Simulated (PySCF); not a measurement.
# HOF (hypofluorous acid) at 6 levels

Wanted: a comparison of 6 runs (HF/3-21G, HF/def2-SVP, B3LYP/6-31G*, PBE0/def2-SVP, PBE/6-311+G**, PBE/aug-cc-pVDZ) of HOF (hypofluorous acid). 

The calculation is run with PySCF 2.14.0.

## Step 1: The structure to begin with

The species is HOF (3 atoms), meant as a singlet with charge 0. SMILES: `OF`. The shape is that of a PBE0-D4/def2-TZVP optimisation.

Bond lengths: O1–F2 1.406 Å, O1–H3 0.969 Å. Angles: F2–O1–H3 99.1°.

## Step 2: Energy and gradient at HF/3-21G (run 1)

The input, job.py:

```python
from pyscf import gto, scf

mol = gto.M(
    atom='''
O      0.813697    -0.397485     0.408804
F     -0.419349     1.917354    -0.020749
H     -0.394367    -1.519869    -0.388055
''',
    max_memory=1860,
    verbose=3,
    unit='bohr',
    spin=0,
    basis='3-21g',
    charge=0,
)

calc0 = scf.RHF(mol)
calc0.conv_tol = 1e-10
calc0.kernel()
if not calc0.converged:
    calc0 = calc0.newton().run(calc0.mo_coeff, calc0.mo_occ)

etot = calc0.e_tot
print('E = %.10f Eh' % etot)
grad = calc0.nuc_grad_method().kernel()
calc0.analyze()
```

Launch:

```sh
$ OMP_NUM_THREADS=1 python job.py
```

The program printed:

```text
converged SCF energy = -173.799671878388
E = -173.7996718784 Eh
--------------- RHF gradients ---------------
         x                y                z
0 O    -0.0163269340     0.0238596922    -0.0064409831
1 F     0.0139295915    -0.0292281943     0.0045112782
2 H     0.0023973424     0.0053685022     0.0019297048
----------------------------------------------
**** MO energy ****
MO #1   energy= -26.2014102547124  occ= 2
MO #2   energy= -20.5740435003509  occ= 2
MO #3   energy= -1.63616853793895  occ= 2
MO #4   energy= -1.29297604192887  occ= 2
MO #5   energy= -0.753322061839679 occ= 2
MO #6   energy= -0.704053890673926 occ= 2
MO #7   energy= -0.659086992864439 occ= 2
MO #8   energy= -0.573874192837215 occ= 2
MO #9   energy= -0.51914928259592  occ= 2
MO #10  energy= 0.215424918463801  occ= 0
MO #11  energy= 0.276376885219693  occ= 0
MO #12  energy= 1.18649721157235   occ= 0
MO #13  energy= 1.70063204075326   occ= 0
MO #14  energy= 1.80166129448285   occ= 0
MO #15  energy= 1.86427250026228   occ= 0
MO #16  energy= 2.24895574554419   occ= 0
MO #17  energy= 2.27604473781512   occ= 0
MO #18  energy= 2.44207352855567   occ= 0
MO #19  energy= 2.92516537471523   occ= 0
MO #20  energy= 3.82873614351831   occ= 0
 ** Mulliken atomic charges  **
charge of    0O =     -0.19048
charge of    1F =     -0.14194
charge of    2H =      0.33242
Dipole moment(X, Y, Z, Debye): -1.12505, -1.93251, -0.84050
```

Wall time 2.1 s (1 thread of Intel Xeon at 2.50GHz (Skylake/Cascade Lake), shared host); peak memory 0.12 GiB.

## Step 3: Energy and gradient at HF/def2-SVP (run 2)

The input, calc.py:

```python
from pyscf import gto, scf

mol = gto.Mole()
mol.atom = '''
O        0.430590      -0.210340       0.216330
F       -0.221910       1.014620      -0.010980
H       -0.208690      -0.804280      -0.205350
'''
mol.basis = 'def2-svp'
mol.max_memory = 1860
mol.charge = 0
mol.verbose = 4
mol.build()

mf = scf.RHF(mol)
mf.conv_tol = 1e-10
mf.kernel()
if not mf.converged:
    mf = mf.newton().run(mf.mo_coeff, mf.mo_occ)

e_final = mf.e_tot
print('Final energy', e_final)
grad = mf.nuc_grad_method().kernel()
dip = mf.dip_moment()
pop, q = mf.mulliken_pop()
```

Launch:

```sh
$ OMP_NUM_THREADS=1 python calc.py
```

The program printed:

```text
PySCF version 2.14.0

[INPUT] num. atoms = 3
[INPUT] num. electrons = 18
[INPUT] charge = 0
[INPUT] spin (= nelec alpha-beta = 2S) = 0
[INPUT] symmetry False subgroup None
[INPUT] Mole.unit = angstrom
[INPUT] Symbol           X                Y                Z      unit          X                Y                Z       unit  Magmom
[INPUT]  1 O      0.430590000000  -0.210340000000   0.216330000000 AA    0.813697171976  -0.397484993041   0.408804452527 Bohr   0.0
[INPUT]  2 F     -0.221910000000   1.014620000000  -0.010980000000 AA   -0.419349124302   1.917353920506  -0.020749192848 Bohr   0.0
[INPUT]  3 H     -0.208690000000  -0.804280000000  -0.205350000000 AA   -0.394366944935  -1.519868927465  -0.388055259679 Bohr   0.0

[... 48 lines left out ...]
converged SCF energy = -174.590130215334
Final energy -174.5901302153344
[... 9 lines left out ...]
Dipole moment(X, Y, Z, Debye): -0.91559, -1.93395, -0.72408
[... 37 lines left out ...]
charge of    2H =      0.23349
```

Run time: 2.3 s. Hardware: 1 thread of Intel Xeon at 2.50GHz (Skylake/Cascade Lake), shared host; peak memory 0.12 GiB.

## Step 4: Energy and gradient at B3LYP/6-31G(d) (spherical functions) (run 3)

The input, job.py:

```python
import pyscf.grad
from pyscf import gto, dft

mol = gto.Mole()
mol.atom = '''
O      0.430590    -0.210340     0.216330
F     -0.221910     1.014620    -0.010980
H     -0.208690    -0.804280    -0.205350
'''
mol.charge = 0
mol.spin = 0
mol.max_memory = 1860
mol.basis = '6-31g*'
mol.verbose = 3
mol.build()

mf = dft.RKS(mol)
mf.xc = 'b3lyp'
mf.grids.level = 5
mf.conv_tol = 1e-10
mf.kernel()
if not mf.converged:
    mf = mf.newton().run(mf.mo_coeff, mf.mo_occ)

e_final = mf.e_tot
print('E = %.10f Eh' % e_final)
grad = mf.Gradients().kernel()
mf.analyze()
```

Launch:

```sh
$ OMP_NUM_THREADS=1 python job.py
```

The program printed:

```text
converged SCF energy = -175.518937450404
E = -175.5189374504 Eh
--------------- RKS gradients ---------------
         x                y                z
0 O    -0.0144811423     0.0119667754    -0.0067325667
1 F     0.0090511551    -0.0156609362     0.0032995237
2 H     0.0054329663     0.0036933175     0.0034334695
----------------------------------------------
**** MO energy ****
MO #1   energy= -24.7241383082562  occ= 2
MO #2   energy= -19.2425635695748  occ= 2
MO #3   energy= -1.24541597299218  occ= 2
MO #4   energy= -0.96399729144124  occ= 2
MO #5   energy= -0.564674646092075 occ= 2
MO #6   energy= -0.489016202537558 occ= 2
MO #7   energy= -0.461059049852909 occ= 2
MO #8   energy= -0.369481389428223 occ= 2
MO #9   energy= -0.302753431049563 occ= 2
MO #10  energy= -0.0236700123355273 occ= 0
MO #11  energy= 0.0667813411909126 occ= 0
MO #12  energy= 0.749495919519602  occ= 0
MO #13  energy= 0.844500006124366  occ= 0
MO #14  energy= 0.856909917218354  occ= 0
MO #15  energy= 0.911766588095745  occ= 0
MO #16  energy= 1.20578717715449   occ= 0
MO #17  energy= 1.2064839131456    occ= 0
MO #18  energy= 1.21031152300598   occ= 0
MO #19  energy= 1.28567174735579   occ= 0
MO #20  energy= 1.52061714555775   occ= 0
MO #21  energy= 1.53422048947658   occ= 0
MO #22  energy= 1.64408489328072   occ= 0
MO #23  energy= 1.70859307001501   occ= 0
MO #24  energy= 1.85372274770504   occ= 0
MO #25  energy= 1.91500010833563   occ= 0
MO #26  energy= 2.04619237253127   occ= 0
MO #27  energy= 2.3607755773712    occ= 0
MO #28  energy= 2.42752066702733   occ= 0
MO #29  energy= 2.49946653750164   occ= 0
MO #30  energy= 3.14031151475539   occ= 0
 ** Mulliken atomic charges  **
charge of    0O =     -0.21080
charge of    1F =     -0.13658
charge of    2H =      0.34738
Dipole moment(X, Y, Z, Debye): -0.96231, -1.56900, -0.70961
```

It took 8.4 s on 1 thread of Intel Xeon at 2.50GHz (Skylake/Cascade Lake), shared host; peak memory 0.36 GiB.

Runs 4 to 5 aren't shown in full; the table further down has their settings and results.

## Step 5: Energy and gradient at PBE/aug-cc-pVDZ (run 6)

The input, input.py:

```python
from pyscf import gto, dft

mol = gto.Mole()
mol.atom = '''
O      0.813697    -0.397485     0.408804
F     -0.419349     1.917354    -0.020749
H     -0.394367    -1.519869    -0.388055
'''
mol.basis = 'aug-cc-pvdz'
mol.unit = 'bohr'
mol.verbose = 4
mol.max_memory = 1860
mol.build()

mf = dft.RKS(mol, xc='pbe')
mf.grids.level = 5
mf.conv_tol = 1e-10
mf.kernel()
if not mf.converged:
    mf = mf.newton().run(mf.mo_coeff, mf.mo_occ)

e_tot = mf.e_tot
print(f'total energy: {e_tot:.8f} hartree')
grad = mf.nuc_grad_method().kernel()
mf.analyze()
```

Launch:

```sh
$ OMP_NUM_THREADS=1 python input.py
```

The program printed:

```text
PySCF version 2.14.0

[INPUT] num. atoms = 3
[INPUT] num. electrons = 18
[INPUT] charge = 0
[INPUT] spin (= nelec alpha-beta = 2S) = 0
[INPUT] symmetry False subgroup None
[INPUT] Mole.unit = bohr
[INPUT] Symbol           X                Y                Z      unit          X                Y                Z       unit  Magmom
[INPUT]  1 O      0.430589908994  -0.210340003683   0.216329760533 AA    0.813697000000  -0.397485000000   0.408804000000 Bohr   0.0
[INPUT]  2 F     -0.221909934222   1.014620042066  -0.010979897949 AA   -0.419349000000   1.917354000000  -0.020749000000 Bohr   0.0
[INPUT]  3 H     -0.208690029139  -0.804280038384  -0.205349862584 AA   -0.394367000000  -1.519869000000  -0.388055000000 Bohr   0.0

[... 78 lines left out ...]
Two-electron Coulomb Energy =          120.365095391130126
[... 9 lines left out ...]
MO #7   energy= -0.417276599499059 occ= 2
[... 7 lines left out ...]
MO #15  energy= 0.118119942445518  occ= 0
[... 7 lines left out ...]
MO #23  energy= 0.453250954946317  occ= 0
[... 7 lines left out ...]
MO #31  energy= 1.12974816119608   occ= 0
[... 7 lines left out ...]
MO #39  energy= 1.68456818399536   occ= 0
[... 7 lines left out ...]
MO #47  energy= 3.14091426028462   occ= 0
[... 7 lines left out ...]
MO #55  energy= 4.53779322366633   occ= 0
[... 61 lines left out ...]
Dipole moment(X, Y, Z, Debye): -0.83526, -1.49382, -0.63056
```

Wall time 12 s (1 thread of Intel Xeon at 2.50GHz (Skylake/Cascade Lake), shared host); peak memory 0.55 GiB.

## Step 6: Overview of the runs

```
run                               level  integration grid  energy (Eh)  dipole moment (D)  HOMO energy (eV)  LUMO energy (eV)  wall time
  1                            HF/3-21G                 –  -173.799672               2.39            -14.13              5.86      2.1 s
  2                         HF/def2-SVP                 –  -174.590130               2.26            -14.68              4.31      2.3 s
  3  B3LYP/6-31G* (spherical functions)                 5  -175.518937               1.97             -8.24             -0.64      8.4 s
  4                       PBE0/def2-SVP                 5  -175.217355               2.02             -8.83             -0.44      7.5 s
  5                       PBE/6-311+G**                 5  -175.428230               2.03             -7.25             -3.01       12 s
  6                     PBE/aug-cc-pVDZ                 5  -175.400477               1.82             -7.19             -2.93       12 s
```

## Step 7: Results

```
                       quantity          value
            run 6: total energy  -175.40048 Eh
           run 6: dipole moment         1.82 D
             run 6: HOMO energy       -7.19 eV
             run 6: LUMO energy       -2.93 eV
           run 6: HOMO–LUMO gap        4.25 eV
run 6: largest force on an atom     1.365 eV/Å
```

In words: The dipole moment (its size) runs from 1.82 D (PBE/aug-cc-pVDZ) to 2.39 D (HF/3-21G). The two ends differ in method and basis. The HOMO–LUMO gap runs from 4.25 eV (PBE/6-311+G**) to 19.99 eV (HF/3-21G). Totals of different functionals can't be ranked against each other. All runs together took 44 s, the longest 12 s.
